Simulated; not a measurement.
# H2N2Si: relaxing the atoms, batch in weak fields and harmonic vibrations, part 2 of 2

Aim: for H2N2Si, 6 runs in a chain (relaxing the atoms, batch in weak fields and harmonic vibrations).

DFT wB97X-V, Gaussian basis cc-pV(T+d)Z, and further levels as typed in the inputs. The steps go on from the part before.

## (5) Relaxing the atoms: B2PLYP, Gaussian basis cc-pV(T+d)Z

The input, input.yaml:

```yaml
relax:
  f_tol: 0.001
  max_steps: 200
crystal:
  periodic: [false, false, false]
  atoms:
    - { symbol: Si, position_ang: [0.016243, -0.006118, -0.005282] }
    - { symbol: "N", position_ang: [-0.01073, 0.008654, 1.776985] }
    - { symbol: "N", position_ang: [0.017448, 0.092388, 2.90319] }
    - { symbol: H, position_ang: [1.047506, -0.885379, -0.420601] }
    - { symbol: H, position_ang: [-1.053224, -0.903841, -0.388662] }
basis:
  gaussian: { orbitals: "cc-pV(T+d)Z.json" }
hamiltonian:
  xc: { name: B2PLYP }
```

Run with:

```sh
dft run input.yaml --threads 4 --pin off --max-ram 8192MiB --backend cpu --events-out ev --progress --plain --runs-dir out
```

Standard output (excerpt; [...] marks lines left out):

```text
Warning: RAYON_NUM_THREADS=4 ignored (pool sized by the plan → 4); use --threads N
[...]
Functional definition: B2PLYP
[...]
896 factors; integrals over basis functions are off by at most 3.6e-4 eV
[...]
mean field -10879.43661271 eV, -399.8119211702 hartree, gradient 8.2e-6 eV, S^2 0.000000; 0 other end points of the search recorded, 0 dependent functions left out; unrestricted orbitals would lower it
7 core orbitals not correlated: weight in the atoms' cores, before any rotation towards them, 1.000 or more for the frozen orbitals, at most 0.000 for the correlated occupied ones
reference -10879.43673666 eV, -399.8119257253 hartree; 8, 8 occupied and 112, 112 virtual orbitals, 896 factors
second order -17.78425015 eV of doubles, -0.00000000 eV of singles
[...]
7 core orbitals not correlated: weight in the atoms' cores, before any rotation towards them, 1.000 or more for the frozen orbitals, at most 0.000 for the correlated occupied ones
reference -10880.17831356 eV, -399.8391781737 hartree; 8, 8 occupied and 112, 112 virtual orbitals, 896 factors
second order -17.21394736 eV of doubles, -0.00000000 eV of singles
[...]
Total energy: -10884.82607935 eV, -400.0099804160 hartree
Atom 0 at    -0.005447     0.123235    -0.238694 Å, force     0.000001     0.000308    -0.000627 eV/Å
Atom 1 at     0.007117    -0.072226     1.735088 Å, force    -0.000016    -0.000249     0.000159 eV/Å
Atom 2 at     0.012645     0.032497     2.836867 Å, force     0.000015     0.000033     0.000122 eV/Å
Atom 3 at     1.118361    -0.881307    -0.240187 Å, force    -0.000339    -0.000046     0.000179 eV/Å
Atom 4 at    -1.115433    -0.896496    -0.227444 Å, force     0.000338    -0.000046     0.000167 eV/Å
Dipole moment:     0.001650    -0.037575     0.245269 e Å
```

Wall time 51 s (4 threads of AMD EPYC 7R43 (Zen 3), shared host); peak memory 0.31 GiB.

The steps of the relaxation:

```csv
step,E - E(step 1) (eV),largest force component (eV/Å)
1,0.0000,2.1325
2,-0.4286,1.5651
3,-0.5195,1.3920
4,-0.5537,0.5662
5,-0.5770,0.7952
6,-0.5842,0.5320
7,-0.5862,0.1637
8,-0.5875,0.0586
9,-0.5876,0.0122
10,-0.5876,0.0017
11,-0.5876,0.0006
```

Step 1 is the start.

Before: Bond lengths: Si1–N2 1.783 Å, N2–N3 1.130 Å, Si1–H4 1.417 Å, Si1–H5 1.448 Å. Angles: Si1–N2–N3 175.6°, N2–Si1–H4 108.0°, N2–Si1–H5 105.0°, H4–Si1–H5 94.3°.

After: Bond lengths: Si1–N2 1.983 Å, N2–N3 1.107 Å, Si1–H4 1.507 Å, Si1–H5 1.507 Å. Angles: Si1–N2–N3 168.9°, N2–Si1–H4 86.0°, N2–Si1–H5 86.0°, H4–Si1–H5 95.6°.

## (6) Batch in weak fields

It takes final geometries of earlier steps.

The input, input.yaml:

```yaml
hamiltonian:
  xc: { name: B2PLYP }
batch:
  members: [f0p.yaml, f0m.yaml, f1p.yaml, f1m.yaml, f2p.yaml, f2m.yaml]
output:
  forces: true
scf:
  lower_state_search: "off"
# f0m.yaml, one of 6 members:
crystal:
  periodic: [false, false, false]
  atoms:
    - { symbol: Si, position_ang: [-0.00544684, 0.12323527, -0.23869413] }
    - { symbol: "N", position_ang: [0.00711735, -0.07222562, 1.7350883] }
    - { symbol: "N", position_ang: [0.01264534, 0.0324968, 2.83686737] }
    - { symbol: H, position_ang: [1.11836054, -0.88130673, -0.24018744] }
    - { symbol: H, position_ang: [-1.11543339, -0.89649571, -0.22744411] }
basis:
  gaussian:
    orbitals: "cc-pV(T+d)Z.json"
    point_charges:
      - { charge: 2.500062, position_ang: [60.003449, -0.338859, 0.773126] }
      - { charge: -2.500062, position_ang: [-59.996551, -0.338859, 0.773126] }
```

Standard output (excerpt; [...] marks lines left out):

```text
Warning: RAYON_NUM_THREADS=4 ignored (pool sized by the plan → 4); use --threads N
[...]
[... 1 set-up line as earlier in the session ...]
[...]
Member 3: Total energy: -10884.82689205 eV, -400.0100102820 hartree
Member 3: Atom 0 at    -0.005447     0.123235    -0.238694 Å, force     0.000018    -0.009855     0.000333 eV/Å
Member 3: Atom 1 at     0.007117    -0.072226     1.735088 Å, force    -0.000001     0.000854     0.004106 eV/Å
Member 3: Atom 2 at     0.012645     0.032497     2.836867 Å, force     0.000018    -0.001751    -0.002597 eV/Å
Member 3: Atom 3 at     1.118361    -0.881307    -0.240187 Å, force    -0.001963     0.005343    -0.000881 eV/Å
Member 3: Atom 4 at    -1.115433    -0.896496    -0.227444 Å, force     0.001929     0.005418    -0.000957 eV/Å
Member 3: Dipole moment:     0.001652    -0.045419     0.245578 e Å
[...]
Member 4: Atom 4 at    -1.115433    -0.896496    -0.227444 Å, force     0.000504    -0.002522    -0.002208 eV/Å
Member 4: Dipole moment:     0.001689    -0.037881     0.259406 e Å
Member 4: Checks for a lower state left out: starts, cluster_reference, orbital_swaps, neighbouring_geometries, increment
Member 5: Total energy: -10884.82131622 eV, -400.0098053740 hartree
Member 5: Atom 0 at    -0.005447     0.123235    -0.238694 Å, force     0.000056    -0.000775    -0.001161 eV/Å
Member 5: Atom 1 at     0.007117    -0.072226     1.735088 Å, force    -0.000089    -0.009092    -0.023996 eV/Å
Member 5: Atom 2 at     0.012645     0.032497     2.836867 Å, force     0.000105     0.004865     0.020144 eV/Å
Member 5: Atom 3 at     1.118361    -0.881307    -0.240187 Å, force    -0.000206     0.002534     0.002511 eV/Å
Member 5: Atom 4 at    -1.115433    -0.896496    -0.227444 Å, force     0.000134     0.002472     0.002495 eV/Å
Member 5: Dipole moment:     0.001617    -0.037268     0.231087 e Å
Member 5: Checks for a lower state left out: starts, cluster_reference, orbital_swaps, neighbouring_geometries, increment
```

It took 18 s on 4 threads of AMD EPYC 7R43 (Zen 3), shared host; peak memory 0.78 GiB.

## (7) Harmonic vibrations

It takes the final geometry of step 6.

The input, input.yaml:

```yaml
crystal:
  periodic: [false, false, false]
  atoms:
    - { symbol: Si, position_ang: [-0.00544684, 0.12323527, -0.23869413] }
    - { symbol: "N", position_ang: [0.00711735, -0.07222562, 1.7350883] }
    - { symbol: "N", position_ang: [0.01264534, 0.0324968, 2.83686737] }
    - { symbol: H, position_ang: [1.11836054, -0.88130673, -0.24018744] }
    - { symbol: H, position_ang: [-1.11543339, -0.89649571, -0.22744411] }
basis:
  gaussian: { orbitals: "cc-pV(T+d)Z.json" }
hamiltonian:
  xc: { name: B2PLYP }
phonons: {}
```

Run with:

```sh
dft run input.yaml --threads 4 --pin off --max-ram 8192MiB --backend cpu --events-out ev --progress --plain --runs-dir out
```

Standard output (excerpt; [...] marks lines left out):

```text
Warning: RAYON_NUM_THREADS=4 ignored (pool sized by the plan → 4); use --threads N
[...]
[... 1 set-up line as earlier in the session ...]
[...]
890 factors; integrals over basis functions are off by at most 4.0e-4 eV
[...]
mean field -10880.17819225 eV, -399.8391737156 hartree, gradient 5.2e-6 eV, S^2 0.000000; 0 other end points of the search recorded, 0 dependent functions left out
7 core orbitals not correlated: weight in the atoms' cores, before any rotation towards them, 1.000 or more for the frozen orbitals, at most 0.000 for the correlated occupied ones
reference -10880.17831385 eV, -399.8391781842 hartree; 8, 8 occupied and 112, 112 virtual orbitals, 890 factors
second order -17.21394735 eV of doubles, -0.00000000 eV of singles
[...]
890 factors; integrals over basis functions are off by at most 4.0e-4 eV
[...]
reference -10880.17825599 eV, -399.8391760580 hartree; 8, 8 occupied and 112, 112 virtual orbitals, 890 factors
second order -17.21415050 eV of doubles, -0.00000000 eV of singles
[...]
890 factors; integrals over basis functions are off by at most 4.0e-4 eV
[...]
mean field -10880.17822360 eV, -399.8391748678 hartree, gradient 7.2e-7 eV, S^2 0.000000; 0 other end points of the search recorded, 0 dependent functions left out
7 core orbitals not correlated: weight in the atoms' cores, before any rotation towards them, 1.000 or more for the frozen orbitals, at most 0.000 for the correlated occupied ones
reference -10880.17834520 eV, -399.8391793363 hartree; 8, 8 occupied and 112, 112 virtual orbitals, 890 factors
second order -17.21381970 eV of doubles, -0.00000000 eV of singles
[...]
890 factors; integrals over basis functions are off by at most 4.0e-4 eV
mean field -10880.17727933 eV, -399.8391401665 hartree, gradient 1.5e-6 eV, S^2 0.000000; 0 other end points of the search recorded, 0 dependent functions left out
```

## (8) The output, continued: b2plyp-vib

The log, continued (excerpt; [...] marks lines left out):

```text
7 core orbitals not correlated: weight in the atoms' cores, before any rotation towards them, 1.000 or more for the frozen orbitals, at most 0.000 for the correlated occupied ones
reference -10880.17740095 eV, -399.8391446356 hartree; 8, 8 occupied and 112, 112 virtual orbitals, 890 factors
second order -17.21729936 eV of doubles, -0.00000000 eV of singles
[...]
890 factors; integrals over basis functions are off by at most 4.0e-4 eV
mean field -10880.17906897 eV, -399.8392059344 hartree, gradient 6.0e-7 eV, S^2 0.000000; 0 other end points of the search recorded, 0 dependent functions left out
7 core orbitals not correlated: weight in the atoms' cores, before any rotation towards them, 1.000 or more for the frozen orbitals, at most 0.000 for the correlated occupied ones
reference -10880.17919055 eV, -399.8392104023 hartree; 8, 8 occupied and 112, 112 virtual orbitals, 890 factors
[...]
reference -10880.17835975 eV, -399.8391798709 hartree; 8, 8 occupied and 112, 112 virtual orbitals, 890 factors
second order -17.21375453 eV of doubles, -0.00000000 eV of singles
[...]
Total energy: -10884.82607963 eV, -400.0099804264 hartree
Atom 0 at    -0.005447     0.123235    -0.238694 Å, force     0.000002     0.000290    -0.000625 eV/Å
Atom 1 at     0.007117    -0.072226     1.735088 Å, force    -0.000014    -0.000237     0.000150 eV/Å
Atom 2 at     0.012645     0.032497     2.836867 Å, force     0.000023     0.000023     0.000125 eV/Å
Atom 3 at     1.118361    -0.881307    -0.240187 Å, force    -0.000333    -0.000034     0.000193 eV/Å
Atom 4 at    -1.115433    -0.896496    -0.227444 Å, force     0.000322    -0.000043     0.000157 eV/Å
Dipole moment:     0.001653    -0.037575     0.245269 e Å
Vibrations: 237.13 248.47 294.37 746.78 766.11 975.20 2095.68 2097.86 2226.58 cm⁻¹, zero-point energy 0.600590 eV
```

Run time: 1.7 min. Hardware: 4 threads of AMD EPYC 7R43 (Zen 3), shared host; peak memory 0.31 GiB.

Harmonic frequencies from the force constants, with rigid motions projected out (i: imaginary):

| mode | cm⁻¹ | IR (km/mol) |
| --- | --- | --- |
| 1 | 237 | 1.5 |
| 2 | 249 | 3.6 |
| 3 | 294 | 0.2 |
| 4 | 747 | 10.3 |
| 5 | 766 | 37.2 |
| 6 | 975 | 71.3 |
| 7 | 2096 | 128.1 |
| 8 | 2098 | 210.2 |
| 9 | 2227 | 177.0 |

## (9) Summary of results

What follows sums up all 2 parts.

| step | level | energy above the lowest (eV) | charge | 2S+1 typed | ⟨S²⟩ | dipole (D) | time |
| --- | --- | --- | --- | --- | --- | --- | --- |
| 2 | wB97X-V, Gaussian basis cc-pV(T+d)Z | 0.000 | 0 | 1 | 0.00 | 1.54 | 40 s |
| 4 | wB97X-V, Gaussian basis cc-pV(T+d)Z | 0.000 | 0 | 1 | 0.00 | 1.54 | 74 s |
| 5 | B2PLYP, Gaussian basis cc-pV(T+d)Z | 0.000 | 0 | 1 | 0.00 | 1.19 | 51 s |
| 7 | B2PLYP, Gaussian basis cc-pV(T+d)Z | 0.000 | 0 | 1 | 0.00 | 1.19 | 1.7 min |

Energies compare only among runs of one formula, size, charge, level and basis; each such set counts from its lowest member.

| quantity | value |
| --- | --- |
| mean polarisability (step 3) | 7.06 Å³ |
| harmonic frequencies (step 4) | 219 to 2438 cm⁻¹ |
| zero-point energy (step 4) | 0.609 eV |
| mean polarisability (step 6) | 7.25 Å³ |
| harmonic frequencies (step 7) | 237 to 2227 cm⁻¹ |
| zero-point energy (step 7) | 0.601 eV |

What this shows: In step 4 all modes are real: a minimum. In step 7 all modes are real: a minimum.
